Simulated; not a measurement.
A nudged elastic band was laid between two geometries of C5H8O (14 atoms, charge 0, multiplicity 1).

All numbers below come from an electronic-structure code, RKS PBE0-D4/6-31G.

```json
{"movable images": "5", "climbing image": "yes", "spring": "5.0 eV/Å²", "optimiser": "quadratic models (default)", "start path": "through a guess of the saddle point", "force threshold": "0.5 eV/Å", "iteration limit": "56", "end points": "relaxed"}
```

First end point:

```xyz
14
Properties=species:S:1:pos:R:3
C -1.180 -1.506 2.089
C -0.513 -1.100 0.861
C 0.044 -0.777 -0.168
C 0.732 -0.347 -1.384
O 1.483 0.880 -1.228
C 0.655 2.022 -0.934
H -0.523 -2.116 2.719
H -2.079 -2.096 1.877
H -1.489 -0.636 2.679
H 1.476 -1.087 -1.691
H 0.006 -0.235 -2.206
H 0.124 1.897 0.017
H -0.080 2.198 -1.733
H 1.331 2.874 -0.868
```

Last end point:

```xyz
14
Properties=species:S:1:pos:R:3
C -1.179 -1.505 2.088
C -0.498 -1.103 0.867
C 0.071 -0.780 -0.156
C 0.771 -0.348 -1.363
O 1.482 0.902 -1.212
C 0.615 2.023 -0.952
H -0.639 -2.308 2.602
H -2.193 -1.866 1.881
H -1.265 -0.666 2.787
H 1.541 -1.070 -1.647
H 0.059 -0.268 -2.201
H 0.070 1.899 -0.008
H -0.111 2.163 -1.767
H 1.263 2.898 -0.890
```

Question: What changes between the two ends?

Answer: No bond is made or broken.

Question: What energy profile does the band end with?

Answer: The forces met the threshold. The highest image is number 3 of 0 to 6, 0.018 eV above the ends, which have the same energy within 2 meV. The threshold of 0.5 eV/Å is loose, so the images may lie well off the minimum-energy path. The order of the stationary point at the top wasn't checked. Limits of this set-up: no polarisation functions.

```
image  path coordinate (Å)  energy (eV)
    0                 0.00        0.000
    1                 0.20        0.001
    2                 0.40        0.004
    3                 0.60        0.018
    4                 0.76        0.003
    5                 0.90        0.001
    6                 1.05        0.000
```

Question: What is the geometry of the highest image?

Answer: 
```xyz
14
Properties=species:S:1:pos:R:3
C -1.162 -1.493 2.090
C -0.457 -1.092 0.881
C 0.042 -0.797 -0.186
C 0.749 -0.353 -1.383
O 1.477 0.886 -1.209
C 0.629 2.016 -0.926
H -0.594 -2.206 2.698
H -2.111 -1.962 1.802
H -1.406 -0.635 2.728
H 1.505 -1.084 -1.682
H 0.041 -0.248 -2.221
H 0.105 1.891 0.030
H -0.115 2.166 -1.722
H 1.287 2.882 -0.872
```

The run took 5 min on 1 thread of Arm Neoverse N1, with other jobs on the host, peak memory 0.18 GiB.
